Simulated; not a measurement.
TlBiS₂:
Space group R-3m, hexagonal axes (No. 166); a = b = 4.157 Å, c = 22.333 Å, α = β = 90.00°, γ = 120.00°

```
atom  site  symmetry       x       y       z
----  ----  --------  ------  ------  ------
Tl      3b       -3m  0.0000  0.0000  0.5000
Bi      3a       -3m  0.0000  0.0000  0.0000
S       6c        3m  0.0000  0.0000  0.2632
```
(The calculation used a cell of 4 atoms; values per cell refer to that cell.)

Relaxed at zero pressure with plane-wave PAW PBE.

Task: The volume is lowered by 9 % and shape and atoms relax at that volume. What pressure results, and how do the axes share the change?

Result: 4.8 GPa; a -2.7 %, b -2.7 %, c -3.8 %; the energy rises by 34 meV/atom.

Task: The gap sampled on the k-mesh is 0.50 eV before. And after?

Result: 0.13 eV.

Task: Give the new structure.

Result: 
Space group R-3m, hexagonal axes (No. 166); a = 4.0431 Å, b = 4.0431 Å, c = 21.4878 Å, α = 90.00°, β = 90.00°, γ = 120.00°

```
atom  site  symmetry       x       y       z
----  ----  --------  ------  ------  ------
Tl      3b       -3m  0.0000  0.0000  0.5000
Bi      3a       -3m  0.0000  0.0000  0.0000
S       6c        3m  0.0000  0.0000  0.2602
```

The phase is kept; no other phase was compared at this pressure.

A phase with this formula and space group has been measured at room temperature (as given in COD 2209681: Acta Crystallographica Section E 62, i163 (2006)). The cell was relaxed with PBE under the symmetry of its start; whether a distortion lowers the energy is not shown. No dispersion correction was used. Spin–orbit coupling is left out wherever it is not named.

Potentials: the later of the program's two PAW sets.
